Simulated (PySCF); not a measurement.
# C5H13N (N-butylmethylamine): levels of theory compared

Aim: a comparison of 6 runs (BHLYP/6-31G*, BLYP/6-31G*, CAM-B3LYP/6-31G*, M06-L/6-31G*, PBE/6-31G*, wB97X/6-31G*) of C5H13N (N-butylmethylamine). The job is set up through a Python script.

Program for the calculation: PySCF 2.14.0.

3 further runs of the same task are left out: 3 set aside as unsound or not needed.

## Step 1: The structure to begin with

C5H13N has 19 atoms, charge 0, and is taken as a singlet. SMILES: `CCCCNC`. The C2–H10 distance was set to 2.399 Å, away from the relaxed value. At this shape a bond of the SMILES string is far longer than usual.

Some bond lengths: C1–C2 1.524 Å, C2–C3 1.529 Å, C3–C4 1.527 Å, C4–N5 1.450 Å, N5–C6 1.446 Å, C1–H7 1.088 Å, C1–H8 1.086 Å, C1–H9 1.088 Å, C2–H11 1.093 Å, C3–H12 1.094 Å, C3–H13 1.092 Å, C4–H14 1.094 Å, C4–H15 1.107 Å, N5–H16 1.017 Å, C6–H17 1.091 Å, C6–H18 1.102 Å. Some angles: C1–C2–C3 113.0°, C2–C3–C4 113.1°, C3–C4–N5 110.9°, C4–N5–C6 113.0°, C1–C2–H11 108.9°, C3–C2–H11 108.6°, C2–C1–H7 110.2°, C2–C1–H8 110.8°, C2–C1–H9 110.7°, C2–C3–H12 108.8°.

## Step 2: The energy at BHLYP/6-31G(d) (spherical functions) (run 1)

input.py reads:

```python
from pyscf import gto, dft

system = gto.Mole()
system.atom = '''
C     -2.330436    -1.185870    -1.764304
C     -1.519966     0.097950    -1.893634
C     -0.113186    -0.135530    -2.444914
C      0.803694    -0.856780    -1.459004
N      0.915614    -0.115140    -0.217494
C      1.785394    -0.753010     0.745726
H     -3.342596    -0.960130    -1.436434
H     -1.880946    -1.853800    -1.035094
H     -2.386876    -1.703000    -2.720374
H     -1.332350     1.141740     0.258450
H     -2.046256     0.783940    -2.561904
H      0.333594     0.831180    -2.693194
H     -0.169506    -0.721770    -3.364694
H      0.393664    -1.841100    -1.216344
H      1.788534    -1.019890    -1.937404
H      1.254674     0.822230    -0.417144
H      1.353394    -1.715820     1.021716
H      2.805584    -0.931470     0.368716
H      1.845914    -0.131830     1.637786
'''
system.max_memory = 1860
system.spin = 0
system.verbose = 3
system.basis = '6-31g*'
system.build()

ks = dft.RKS(system, xc='bhandhlyp')
ks.grids.level = 5
ks.conv_tol = 1e-10
ks.kernel()
if not ks.converged:
    ks = ks.newton().run(ks.mo_coeff, ks.mo_occ)

etot = ks.e_tot
print('E(%s) = %.9f' % ('BHLYP', etot))
```

Started as:

```sh
$ OMP_NUM_THREADS=1 python input.py
```

Standard output:

```text
converged SCF energy = -252.737103951627
E(BHLYP) = -252.737103952
```

Run time: 44 s. Hardware: 1 thread of Intel Xeon at 2.70GHz, shared host; peak memory 0.6 GiB.

## Step 3: A single-point energy at BLYP/6-31G(d) (spherical functions) (run 2)

calc.py reads:

```python
from pyscf import gto, dft

system = gto.M(
    atom='''
C   -2.330436  -1.185870  -1.764304
C   -1.519966   0.097950  -1.893634
C   -0.113186  -0.135530  -2.444914
C    0.803694  -0.856780  -1.459004
N    0.915614  -0.115140  -0.217494
C    1.785394  -0.753010   0.745726
H   -3.342596  -0.960130  -1.436434
H   -1.880946  -1.853800  -1.035094
H   -2.386876  -1.703000  -2.720374
H   -1.332350   1.141740   0.258450
H   -2.046256   0.783940  -2.561904
H    0.333594   0.831180  -2.693194
H   -0.169506  -0.721770  -3.364694
H    0.393664  -1.841100  -1.216344
H    1.788534  -1.019890  -1.937404
H    1.254674   0.822230  -0.417144
H    1.353394  -1.715820   1.021716
H    2.805584  -0.931470   0.368716
H    1.845914  -0.131830   1.637786
''',
    charge=0,
    max_memory=1860,
    basis='6-31g*',
    verbose=4,
)

mf = dft.RKS(system, xc='blyp')
mf.conv_tol = 1e-10
mf.grids.level = 5
mf.kernel()
if not mf.converged:
    mf = mf.newton().run(mf.mo_coeff, mf.mo_occ)

e_final = mf.e_tot
print('E(%s) = %.9f' % ('BLYP', e_final))
```

Started as:

```sh
$ OMP_NUM_THREADS=1 python calc.py
```

Standard output:

```text
PySCF version 2.14.0

[... 97 lines left out ...]
converged SCF energy = -252.770643880946
E(BLYP) = -252.770643881
```

Wall time 55 s (1 thread of Intel Xeon at 2.70GHz, shared host); peak memory 0.6 GiB.

Runs 3 to 5 aren't shown in full; the table further down has their settings and results.

## Step 4: A single-point energy at wB97X/6-31G(d) (spherical functions) (run 6)

calc.py reads:

```python
from pyscf import gto, dft

mol = gto.M(
    atom='''
C       -2.330436      -1.185870      -1.764304
C       -1.519966       0.097950      -1.893634
C       -0.113186      -0.135530      -2.444914
C        0.803694      -0.856780      -1.459004
N        0.915614      -0.115140      -0.217494
C        1.785394      -0.753010       0.745726
H       -3.342596      -0.960130      -1.436434
H       -1.880946      -1.853800      -1.035094
H       -2.386876      -1.703000      -2.720374
H       -1.332350       1.141740       0.258450
H       -2.046256       0.783940      -2.561904
H        0.333594       0.831180      -2.693194
H       -0.169506      -0.721770      -3.364694
H        0.393664      -1.841100      -1.216344
H        1.788534      -1.019890      -1.937404
H        1.254674       0.822230      -0.417144
H        1.353394      -1.715820       1.021716
H        2.805584      -0.931470       0.368716
H        1.845914      -0.131830       1.637786
''',
    max_memory=1860,
    spin=0,
    verbose=3,
    basis='6-31g*',
)

ks = dft.RKS(mol, xc='wb97x')
ks.grids.level = 5
ks.conv_tol = 1e-10
ks.kernel()
if not ks.converged:
    ks = ks.newton().run(ks.mo_coeff, ks.mo_occ)

energy = ks.e_tot
print('E(%s) = %.9f' % ('WB97X', energy))
```

Started as:

```sh
$ OMP_NUM_THREADS=1 python calc.py
```

Standard output:

```text
converged SCF energy = -252.842625064778
E(WB97X) = -252.842625065
```

Run time: 86 s. Hardware: 1 thread of Intel Xeon at 2.70GHz, shared host; peak memory 0.6 GiB.

## Step 5: Overview of the runs

```
run                                   level  energy (Eh)  dipole moment (D)  HOMO energy (eV)  LUMO energy (eV)  wall time
  1      BHLYP/6-31G* (spherical functions)  -252.737104               2.30             -6.35             -0.98       44 s
  2       BLYP/6-31G* (spherical functions)  -252.770644               2.10             -4.04             -2.59       55 s
  3  CAM-B3LYP/6-31G* (spherical functions)  -252.758261               2.17             -6.60             -0.83       83 s
  4      M06-L/6-31G* (spherical functions)  -252.877613               2.18             -4.51             -2.76       89 s
  5        PBE/6-31G* (spherical functions)  -252.569974               2.05             -4.17             -2.68       50 s
  6      wB97X/6-31G* (spherical functions)  -252.842625               2.19             -7.58              0.09       86 s
```

## Step 6: Summary of results

| quantity | value |
| --- | --- |
| run 6: total energy | -252.84263 Eh |
| run 6: dipole moment | 2.19 D |
| run 6: HOMO energy | -7.58 eV |
| run 6: LUMO energy | 0.09 eV |
| run 6: HOMO–LUMO gap | 7.67 eV |

**Reading.** The dipole moment (its size) runs from 2.05 D (PBE/6-31G*) to 2.30 D (BHLYP/6-31G*). The HOMO–LUMO gap runs from 1.45 eV (BLYP/6-31G*) to 7.67 eV (wB97X/6-31G*). Totals of different functionals can't be ranked against each other. In runs 1, 2, 3, 4, 5, 6 a closed-shell determinant meets a far-stretched bond, which it describes badly. All runs together took 6.8 min, the longest 89 s.
